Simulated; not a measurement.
**YHf: from a trial structure to a relaxed crystal**

Method: DFT PBE, scalar-relativistic, plane waves, PAW. Cutoff 420 eV, Γ-centred k mesh, Gaussian smearing, no spin polarisation in the final step.

YHf was placed on the litharge structure type (P4/nmm, No. 129), with Y in place of Pb, Hf in place of O, at a guessed volume.

```yaml
crystal:
  lattice:
    - [4.24168, 0.00000, 0.00000]
    - [0.00000, 4.24168, 0.00000]
    - [0.00000, 0.00000, 5.35973]
  atoms:
    - { symbol: Y, position: [0.00000, 0.50000, 0.23510] }
    - { symbol: Y, position: [0.50000, 0.00000, 0.76490] }
    - { symbol: Hf, position: [0.00000, 0.00000, 0.00000] }
    - { symbol: Hf, position: [0.50000, 0.50000, 0.00000] }
```

Cell and atoms relax at zero pressure; the relaxation can't lower the symmetry of the start. After a coarse first stage the cell is made exact in the group found at 0.06 Å.

Formation energies are uncorrected and refer to the elements' standard structures at the same level.

Question: What does it relax into?

Answer: It ends in P4/mmm (No. 123). The result has the CuAu (L1_0) structure. Conventional cell: a = 3.312 Å, c = 4.825 Å. Y has 4 Y at 3.31 Å and 8 Hf at 3.36 Å; around Hf lie 4 Hf at 3.31 Å and 8 Y at 3.36 Å.

```xyz
2
Lattice="3.3116 0.0000 0.0000 0.0000 3.3116 0.0000 0.0000 0.0000 4.8246" Properties=species:S:1:pos:R:3 pbc="T T T"
Y     1.6558    1.6558    2.4123
Hf    0.0000    0.0000    0.0000
```

Question: What are its volume, energy, density and gap?

Answer: The volume per atom is 26.46 Å³. The density is 8.39 g/cm³, the energy over the elements is 0.21 eV/atom and the gap on the 18×18×12 mesh is 0 eV (a metal).

The final run used a 18×18×12 mesh on its 2-atom cell and 0.10 eV smearing. The k mesh leaves about 4 meV/atom of noise in metals. Spin–orbit coupling is left out. Symmetry constrained the relaxation, so the result can be a saddle point. The steps took roughly 2.8 core-minutes in all.